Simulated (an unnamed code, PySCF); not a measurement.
Stretching the C1–O2 bond in CH2O (SMILES C=O) (multiplicity 1 held, fragments rigid). Energies count from the point at 1.199 Å.
Geometry at that point (charge 0, multiplicity 1):
```xyz
4

C     -0.5167     0.0983     0.0005
O      0.6610    -0.1258    -0.0006
H     -1.2694    -0.7141     0.0007
H     -0.9186     1.1303     0.0013
```

Restricted levels (R-, RO-) in cc, def2 and unpolarised 6-31G sets keep to the state of the molecule at rest. Unrestricted levels (U-) break spin symmetry where that is lower. Left out are points that failed, MP2 points that dive below the minimum, coupled-cluster points behind a jump of the amplitudes or a sharp parting from full CI or MRCI, small-basis points behind a change of solution, and semi-empirical points at long bonds. Levels need not reach the same state.

Cores are frozen in the correlated methods. Rows in 3-21G, 6-31G* carry no dispersion term and start afresh at each structure (6-31G* with six Cartesian d functions). MP2/6-31G* freezes PySCF's default core.

The values were computed with the unnamed code (Gaussian orbitals); PySCF for 3-21G rows, 6-31G* rows. Values without a source in brackets are computed.

Energies in kJ/mol.

```tsv
R (Å)	R-HF/3-21G	R-HF/cc-pVTZ	R-B3LYP/cc-pVTZ	U-B3LYP/cc-pVTZ	R-MP2/6-31G*	U-CCSD(T)/cc-pVTZ
0.959	485	388	424	424	508	450
1.079	96	57	79	79	___	90
1.199	0	0	0	0	0	0
1.319	45	73	46	46	28	41
1.439	153	203	146	146	___	138
1.618	352	423	323	319	302	309
1.798	523	601	494	463	___	465
2.098	660	753	723	630	887	639
2.398	723	819	877	710	1007	718
2.757	761	856	975	749	1075	744
3.237	784	876	1029	766	1111	751
3.836	left out	884	1058	772	1136	753
```

Fill in the missing entries.


- 1.439, R-MP2/6-31G*: 115
- 1.079, R-MP2/6-31G*: 108
- 1.798, R-MP2/6-31G*: 591

Doubts at one or more of the structures used: a restricted determinant that unrestricted orbitals would lower (R-HF/3-21G, R-HF/cc-pVTZ, R-B3LYP/cc-pVTZ, R-MP2/6-31G*); a spin-contaminated determinant (U-B3LYP/cc-pVTZ, U-CCSD(T)/cc-pVTZ); T1 above 0.05 (U-CCSD(T)/cc-pVTZ); the program's own flag: large difference (U-CCSD(T)/cc-pVTZ).

The unnamed code is a program for electronic structure.
